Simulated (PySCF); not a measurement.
## One molecule, a ladder of functionals, a line

Molecule: `InChI=1S/CHF3O/c2-1(3,4)5/h5H`.

Geometry (Å), atoms numbered from 1 in this order:
```xyz
6

O     0.767    0.211   -0.760
C    -0.256   -0.151    0.022
F    -0.836    0.899    0.611
F    -1.155   -0.768   -0.719
F     0.126   -0.976    1.003
H     1.416    0.689   -0.227
```

GIAO shieldings (ppm, equivalent atoms averaged) in PySCF on the PBE0-D3(BJ)/def2-SVP geometry, basis pcSseg-2, gas phase, non-relativistic:

| functional | exact exchange (%) | σ(O1) | σ(C2) | σ(F3/F4/F5) |
| --- | --- | --- | --- | --- |
| BLYP | 0 | 200.8 | 36.4 | 226.9 |
| BP86 | 0 | 204.8 | 41.7 | 229.1 |
| PBE | 0 | 205.1 | 41.6 | 228.1 |
| PBE0 | 25 | 214.0 | 51.8 | 242.8 |
| mPW1PW91 | 25 | 213.6 | 51.1 | 243.3 |
| BHandHLYP | 50 | 217.8 | 57.4 | 254.3 |
| HF | 100 | 232.7 | 77.7 | 279.6 |

**Question.** Fit each shielding as a line in the percentage of exact exchange.

**Answer.** σ(O1) = 204.5 + 0.29 x (rms 1.9 ppm); σ(C2) = 40.5 + 0.37 x (rms 2.0 ppm); σ(F3/F4/F5) = 228.7 + 0.52 x (rms 1.1 ppm). The functionals also differ in their semilocal parts, which the line can't hold; Hartree–Fock has no correlation at all.

**Question.** What does the line predict for B3LYP (20 %), and what does the run give?

**Answer.** σ(O1): 210.3 predicted, 208.2 computed; σ(C2): 47.9 predicted, 45.0 computed; σ(F3/F4/F5): 239.1 predicted, 238.6 computed ppm.

Cost: 8 timed runs behind this (inputs of 6 atoms) took 5.2 to 15 s of wall time each (median 9.9 s), on one thread of Arm Neoverse V1. For example: HF/pcSseg-2 NMR shielding, 5.2 s; B3LYP/pcSseg-2 NMR shielding, 9.7 s; BLYP/pcSseg-2 NMR shielding, 14 s; PBE/pcSseg-2 NMR shielding, 15 s. The times give a sense of scale, and aren't a controlled comparison. The hosts were shared with other jobs, which can slow a run.
